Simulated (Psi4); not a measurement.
# [NH2]− (SMILES [NH2-]): TD-PBE0/def2-QZVPP (save jk yes, sweep point 12)

Aim: the excited states of [NH2]−. 

The calculation is run with Psi4 1.11.

**1. The structure to begin with**

The species is [NH2]− (3 atoms), meant as a singlet with charge -1. As SMILES, `[NH2-]`. Geometry: relaxed at PBE0-D4/def2-TZVPD.

Bond lengths: N1–H2 1.027 Å, N1–H3 1.027 Å. Angles: H2–N1–H3 101.8°.

**2. The vertical excitations at TD-PBE0/def2-QZVPP (save jk yes, sweep point 12)**

job.inp

```
memory 1.6 GB

molecule {
  -1 1
  N      0.64666428    -0.38361440     0.31879680
  H      0.23716063     1.51404857     0.29479728
  H     -0.88382491    -1.13043417    -0.61359407
  units bohr
  symmetry c1
}

set basis def2-QZVPP
set reference rks
set puream true
set scf_type pk
set dft_radial_points 99
set dft_spherical_points 590
set save_jk true

from psi4.driver.procrouting.response.scf_response import tdscf_excitations
result, w = energy("pbe0", return_wfn=True)
states = tdscf_excitations(w, states=4, tda=False)
print_variables()
```

Command:

```
$ psi4 job.inp job.out -n 1
```

job.out:

```text
[...]
  Running in c1 symmetry.
[...]
  Nuclear repulsion =    7.542852420928845
[...]
  Multiplicity = 1
[...]
  Nalpha       = 5
  Nbeta        = 5
[...]
    Number of basis functions: 117
[...]
   @RKS iter   1:   -55.41203463148728   -7.52218e-02   8.35933e-03 ADIIS/DIIS
[...]
   @RKS iter   8:   -55.85024158427878   -3.17882e-07   5.43731e-08 DIIS
[...]
    Orbital Energies [Eh]
    ---------------------
    Doubly Occupied:
       1A    -14.024167     2A     -0.494348     3A     -0.134226
       4A      0.006056     5A      0.080254
[...]
  @RKS Final Energy:   -55.85024158427878
   => Energetics <=
    Nuclear Repulsion Energy =              7.5428524209288454
    One-Electron Energy =                 -93.4508213728672814
    Two-Electron Energy =                  35.9459232788770464
    DFT Exchange-Correlation Energy =      -5.8881959112173838
    Empirical Dispersion Energy =           0.0000000000000000
    VV10 Nonlocal Energy =                  0.0000000000000000
    Total Energy =                        -55.8502415842787769
[...]
 Multipole Moments:
 ------------------------------------------------------------------------------------
     Multipole            Electronic (a.u.)      Nuclear  (a.u.)        Total (a.u.)
 ------------------------------------------------------------------------------------
 L = 1.  Multiply by 2.5417464519 to convert [e a0] to [Debye]
 Dipole X            :          0.4327141           -0.9370214           -0.5043074
 Dipole Y            :         -0.2315256            0.5013879            0.2698623
 Dipole Z            :          0.0000000           -0.0000000            0.0000000
 Magnitude           :                                                    0.5719717
[...]
**********                               WARNING                                **********
**********       The names of excited state variables changed between 1.5       **********
[...]
**********                               WARNING                                **********
**********  Length-gauge rotatory strengths are **NOT** gauge-origin invariant  **********
[...]
                                    Excitation Energy         Total Energy        Oscillator Strength             Rotatory Strength
[...]
Excited State    1 (1 A):   0.10925 au   417.05 nm f = 0.0487
[...]
Excited State    2 (1 A):   0.15126 au   301.22 nm f = 0.0000
[...]
Excited State    3 (1 A):   0.18669 au   244.05 nm f = 0.1126
[...]
Excited State    4 (1 A):   0.22919 au   198.80 nm f = 0.0358
[...]
**********                               WARNING                                **********
**********       The names of excited state variables changed between 1.5       **********
[...]
```

Wall time 44 s (1 thread of Intel Xeon Platinum 8488C (Sapphire Rapids), shared host); peak memory 0.7 GiB.

The roots found:

```csv
excited state,energy (eV),strength,label
1,2.973,0.0487,A 1
2,4.116,0.0000,A 1
3,5.080,0.1126,A 1
4,6.237,0.0358,A 1
```

**3. What came out**

Level: TD-PBE0/def2-QZVPP (save jk yes, sweep point 12).

| quantity | value |
| --- | --- |
| ground-state or mean-field energy | -55.85024 Eh |
| HOMO energy (PBE0 Kohn–Sham orbitals) | 2.18 eV |
| LUMO energy (PBE0 Kohn–Sham orbitals) | 6.69 eV |
| HOMO–LUMO gap (to an unbound level, set by the basis) | 4.50 eV |
| lowest excitation energy | 2.97 eV |

The brightest of the 4 transitions from the ground state lies at 5.08 eV (244 nm, f = 0.113); the lowest, at 2.97 eV, has f = 0.049. For an anion, states without diffuse functions may be basis-held continuum. The HOMO lies at positive energy, 2.18 eV: the electron is unbound at this level or held by a compact basis; values depend on the basis.
